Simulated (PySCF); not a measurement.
# One shape, several levels: C2H3N (SMILES [C-]#[N+]C)

Aim: a comparison of 6 runs (HF/STO-3G, HF/aug-cc-pVDZ, B3LYP/6-31G*, PBE0/def2-SVP, CCSD(T)/cc-pVTZ) of C2H3N. The job is set up through a Python script.

Program for the calculation: PySCF 2.14.0.

## Step 1: The system as given

C2H3N has 6 atoms, charge 0, and is taken as a singlet. As SMILES, `[C-]#[N+]C`. The shape is that of a GFN2-xTB optimisation.

Bond lengths: C1–N2 1.161 Å, N2–C3 1.396 Å, C3–H4 1.091 Å, C3–H5 1.091 Å, C3–H6 1.091 Å. Angles: C1–N2–C3 179.8°, N2–C3–H4 109.4°, N2–C3–H5 109.5°, N2–C3–H6 109.4°, H4–C3–H5 109.5°, H4–C3–H6 109.5°, H5–C3–H6 109.5°.

## Step 2: Energy and gradient at HF/STO-3G (run 1)

The input, calc.py:

```python
import pyscf.grad
from pyscf import gto

system = gto.M(
    atom='''
C      0.795140    -1.710370     0.877810
N      0.349100    -0.756470     0.387710
C     -0.182290     0.392490    -0.201380
H     -1.130340     0.148150    -0.683830
H      0.517240     0.775730    -0.946310
H     -0.348860     1.150470     0.566000
''',
    verbose=3,
    basis='sto-3g',
    charge=0,
    spin=0,
    max_memory=1860,
)

mf = system.RHF()
mf.conv_tol = 1e-10
mf.kernel()
if not mf.converged:
    mf = mf.newton().run(mf.mo_coeff, mf.mo_occ)

energy = mf.e_tot
print('E(%s) = %.9f' % ('HF', energy))
grad = mf.Gradients().kernel()
dip = mf.dip_moment()
pop, q = mf.mulliken_pop()
```

Launch:

```console
$ OMP_NUM_THREADS=1 python calc.py
```

The program printed:

```text
converged SCF energy = -130.230409987805
E(HF) = -130.230409988
--------------- RHF gradients ---------------
         x                y                z
0 C    -0.0106372428     0.0230646524    -0.0118194642
1 N    -0.0097291656     0.0206313302    -0.0106160146
2 C     0.0157467992    -0.0335478180     0.0172720657
3 H     0.0014406824    -0.0034627319     0.0016759655
4 H     0.0016292367    -0.0033595388     0.0016548256
5 H     0.0015496902    -0.0033258938     0.0018326221
----------------------------------------------
Dipole moment(X, Y, Z, Debye): -1.08427,  2.33776, -1.19928
 ** Mulliken pop  **
pop of  0 C 1s            1.99754
pop of  0 C 2s            1.65915
pop of  0 C 2px           0.66632
pop of  0 C 2py           0.89432
pop of  0 C 2pz           0.67996
pop of  1 N 1s            1.99559
pop of  1 N 2s            1.39732
pop of  1 N 2px           1.35926
pop of  1 N 2py           1.22866
pop of  1 N 2pz           1.35137
pop of  2 C 1s            1.99195
pop of  2 C 2s            1.15713
pop of  2 C 2px           1.02239
pop of  2 C 2py           0.88146
pop of  2 C 2pz           1.01356
pop of  3 H 1s            0.90136
pop of  4 H 1s            0.90133
pop of  5 H 1s            0.90133
 ** Mulliken atomic charges  **
charge of    0C =      0.10271
charge of    1N =     -0.33221
charge of    2C =     -0.06648
charge of    3H =      0.09864
charge of    4H =      0.09867
charge of    5H =      0.09867
```

Run time: 2.2 s. Hardware: 1 thread of Intel Xeon at 2.50GHz (Skylake/Cascade Lake), shared host; peak memory 0.12 GiB.

## Step 3: Energy and forces at HF/aug-cc-pVDZ (run 2)

The input, input.xyz:

```xyz
6
C2H3N
C      0.795140    -1.710370     0.877810
N      0.349100    -0.756470     0.387710
C     -0.182290     0.392490    -0.201380
H     -1.130340     0.148150    -0.683830
H      0.517240     0.775730    -0.946310
H     -0.348860     1.150470     0.566000
```

The input, calc.py:

```python
import pyscf.grad
from pyscf import gto

mol = gto.M(
    atom='input.xyz',
    basis='aug-cc-pvdz',
    verbose=4,
    max_memory=1860,
)

mf = mol.RHF()
mf.conv_tol = 1e-10
mf.kernel()
if not mf.converged:
    mf = mf.newton().run(mf.mo_coeff, mf.mo_occ)

e_final = mf.e_tot
print('E(%s) = %.9f' % ('HF', e_final))
grad = mf.Gradients().kernel()
mf.analyze()
```

Launch:

```console
$ OMP_NUM_THREADS=1 python calc.py
```

The program printed:

```text
PySCF version 2.14.0

[... 88 lines left out ...]
MO #6   energy= -0.743816319594797 occ= 2
[... 17 lines left out ...]
MO #24  energy= 0.211055455036939  occ= 0
[... 17 lines left out ...]
MO #42  energy= 0.596651920118907  occ= 0
[... 17 lines left out ...]
MO #60  energy= 1.08704249964624   occ= 0
[... 17 lines left out ...]
MO #78  energy= 2.05081193295931   occ= 0
[... 17 lines left out ...]
MO #96  energy= 3.82963341144564   occ= 0
[... 105 lines left out ...]
Dipole moment(X, Y, Z, Debye): -1.37874,  2.97180, -1.52463
```

Run time: 16 s. Hardware: 1 thread of Intel Xeon at 2.50GHz (Skylake/Cascade Lake), shared host; peak memory 0.2 GiB.

## Step 4: Energy and forces at B3LYP/6-31G(d) (spherical functions) (run 3)

The input, calc.py:

```python
# isocyanomethane
import pyscf.grad
from pyscf import gto, dft

system = gto.M(
    atom='''
C      1.502597    -3.232131     1.658820
N      0.659703    -1.429521     0.732666
C     -0.344478     0.741699    -0.380553
H     -2.136033     0.279963    -1.292251
H      0.977442     1.465917    -1.788267
H     -0.659250     2.174073     1.069585
''',
    verbose=4,
    max_memory=1860,
    unit='bohr',
    basis='6-31g*',
)

mf = dft.RKS(system)
mf.xc = 'b3lyp'
mf.conv_tol = 1e-10
mf.grids.level = 5
mf.kernel()
if not mf.converged:
    mf = mf.newton().run(mf.mo_coeff, mf.mo_occ)

etot = mf.e_tot
print('E = %.10f Eh' % etot)
grad = mf.Gradients().kernel()
mf.analyze()
```

Launch:

```console
$ OMP_NUM_THREADS=1 python calc.py
```

The program printed:

```text
PySCF version 2.14.0

[... 91 lines left out ...]
Two-electron Energy =                  104.350198460121220
[... 11 lines left out ...]
MO #8   energy= -0.480821583667694 occ= 2
[... 9 lines left out ...]
MO #18  energy= 0.357850393534556  occ= 0
[... 9 lines left out ...]
MO #28  energy= 0.869942477137072  occ= 0
[... 9 lines left out ...]
MO #38  energy= 1.89976711003603   occ= 0
[... 9 lines left out ...]
MO #48  energy= 3.41675845832194   occ= 0
[... 57 lines left out ...]
Dipole moment(X, Y, Z, Debye): -1.37924,  2.97133, -1.52453
```

Wall time 21 s (1 thread of Intel Xeon at 2.50GHz (Skylake/Cascade Lake), shared host); peak memory 0.5 GiB.

Runs 4 to 5 aren't shown in full; the table further down has their settings and results.

## Step 5: A single-point energy at CCSD(T)/cc-pVTZ (run 6)

The input, run.py:

```python
# isocyanomethane
from pyscf import gto, scf, cc

mol = gto.M(
    atom='''
C    0.795140  -1.710370   0.877810
N    0.349100  -0.756470   0.387710
C   -0.182290   0.392490  -0.201380
H   -1.130340   0.148150  -0.683830
H    0.517240   0.775730  -0.946310
H   -0.348860   1.150470   0.566000
''',
    basis='cc-pvtz',
    max_memory=1860,
    spin=0,
    verbose=4,
)

calc0 = scf.RHF(mol)
calc0.conv_tol = 1e-10
calc0.kernel()
if not calc0.converged:
    calc0 = calc0.newton().run(calc0.mo_coeff, calc0.mo_occ)

mycc = cc.CCSD(calc0, frozen=3)
mycc.kernel()
e_t = mycc.ccsd_t()
etot = mycc.e_tot + e_t
print('E = %.10f Eh' % etot)
calc0.analyze()
```

Launch:

```console
$ OMP_NUM_THREADS=1 python run.py
```

The program printed:

```text
PySCF version 2.14.0

[... 111 lines left out ...]
MO #12  energy= 0.128519454413915  occ= 0
[... 23 lines left out ...]
MO #36  energy= 0.991238389731961  occ= 0
[... 23 lines left out ...]
MO #60  energy= 2.49573702470875   occ= 0
[... 23 lines left out ...]
MO #84  energy= 3.54538392659695   occ= 0
[... 23 lines left out ...]
MO #108 energy= 4.85153417273175   occ= 0
[... 23 lines left out ...]
MO #132 energy= 14.7445141163123   occ= 0
[... 141 lines left out ...]
Dipole moment(X, Y, Z, Debye): -1.36532,  2.94272, -1.50972
```

It took 3.5 min on 1 thread of Intel Xeon at 2.50GHz (Skylake/Cascade Lake), shared host; peak memory 2.1 GiB.

## Step 6: All runs side by side

| run | level | integration grid | Cartesian functions | task | energy (Eh) | dipole moment (D) of the reference | HOMO energy (eV) | LUMO energy (eV) | wall time |
| --- | --- | --- | --- | --- | --- | --- | --- | --- | --- |
| 1 | HF/STO-3G | – | no | gradient | -130.230410 | 2.84 | -10.43 | 10.06 | 2.2 s |
| 2 | HF/aug-cc-pVDZ | – | no | gradient | -131.911086 | 3.61 | -12.82 | 0.78 | 16 s |
| 3 | B3LYP/6-31G* (spherical functions) | 5 | no | gradient | -132.712100 | 3.61 | -7.94 | 1.09 | 21 s |
| 4 | B3LYP/6-31G* (Cartesian functions) | 5 | yes | gradient | -132.715523 | 3.61 | -7.96 | 1.08 | 24 s |
| 5 | PBE0/def2-SVP | 5 | no | gradient | -132.454613 | 3.88 | -8.41 | 1.00 | 21 s |
| 6 | CCSD(T)/cc-pVTZ | – | no | energy | -132.488088 | 3.58 | -12.80 | 3.50 | 3.5 min |

## Step 7: Results

```
                                          quantity          value
                               run 6: total energy  -132.48809 Eh
       run 6: dipole moment (Hartree–Fock density)         3.58 D
        run 6: HOMO energy (Hartree–Fock orbitals)      -12.80 eV
        run 6: LUMO energy (Hartree–Fock orbitals)        3.50 eV
      run 6: HOMO–LUMO gap (Hartree–Fock orbitals)       16.29 eV
run 6: correlation energy (3 core orbitals frozen)     -546.1 mEh
                             run 6: (T) correction     -24.14 mEh
                              run 6: T1 diagnostic          0.014
```

**Reading.** Among the runs that give it from their own density at one geometry, the dipole moment runs from 2.84 D (HF/STO-3G) to 3.88 D (PBE0/def2-SVP). Among the runs that give it from their own density at one geometry, the HOMO–LUMO gap runs from 9.03 eV (B3LYP/6-31G*) to 20.49 eV (HF/STO-3G). Totals of different functionals can't be ranked against each other. All runs together took 5 min, the longest 3.5 min.
